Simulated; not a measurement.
One step, several reactants

1,2-elimination from carbon: in every member these bonds form or tighten: F–H; these break or loosen: C–F, C–H. Only the spectator groups change.

Gas-phase electronic energies, without zero-point energy, by CCSD(T) at an estimated basis limit (MP2 extrapolated from triple and quadruple zeta, plus CCSD(T) − MP2 in triple zeta); the program, def2-TZVPP and QZVPP, frozen cores, on PBE0-D4/def2-TZVP structures. Extrapolation: Hartree–Fock as exp(−7.88 √X), correlation as X^−2.97. All energies, in eV, count from the reactant; the end structure is reached by relaxing down from the saddle. Brackets give SMILES, or, where every atom is bracketed, only which atoms are joined. Steps whose reference was doubtful or whose search ended elsewhere are left out.

| reactants | products | saddle | end structure | saddle by PBE0-D4/TZ |
| --- | --- | --- | --- | --- |
| C₂H₃Cl₂F (CC(F)(Cl)Cl) | C₂H₂Cl₂ (C=C(Cl)Cl) + HF | 3.022 | 0.677 | 2.881 |
| C₂H₂ClF₃ (FC(F)C(F)Cl) | C₂HClF₂ (FC(F)=CCl) + HF | 3.554 | 0.791 | 3.367 |
| C₂H₃Cl₂F (FC(Cl)CCl) | C₂H₂Cl₂ (ClC=CCl) + HF | ? | 0.496 | 2.815 |
| C₂H₄ClF (FCCCl) | C₂H₃Cl (C=CCl) + HF | 2.858 | 0.404 | 2.764 |
| C₂H₅F (CCF) | C₂H₄ (C=C) + HF | 2.733 | 0.475 | 2.676 |

Q: Fit a straight line of the saddle against the PBE0-D4 saddle to the 4 complete rows, and use it to predict the missing value.

A: Means: x̄ = 2.922, ȳ = 3.042. Σ(x − x̄)(y − ȳ) = 0.3337 and Σ(x − x̄)² = 0.2852, so the slope is 1.170 (correlation 1.00). For x = 2.815: y = 3.042 + 1.170 × (2.815 − (2.922)) = 2.917 eV. The calculation gives 2.950 eV, so the line misses by 0.033 eV.

Q: How do the PBE0-D4 saddles lie against the coupled-cluster estimate?

A: All lower, by 0.057 to 0.186 eV.

The T1 diagnostic stays at or below 0.021.

For scale, one of the runs: CCSD(T)/def2-TZVPP, 225 basis functions (an equivalent command: `dft run in.yaml --threads 4`). Hardware: 4 CPU threads, shared host. Wall time 2.8 min; peak host memory 4.1 GiB.
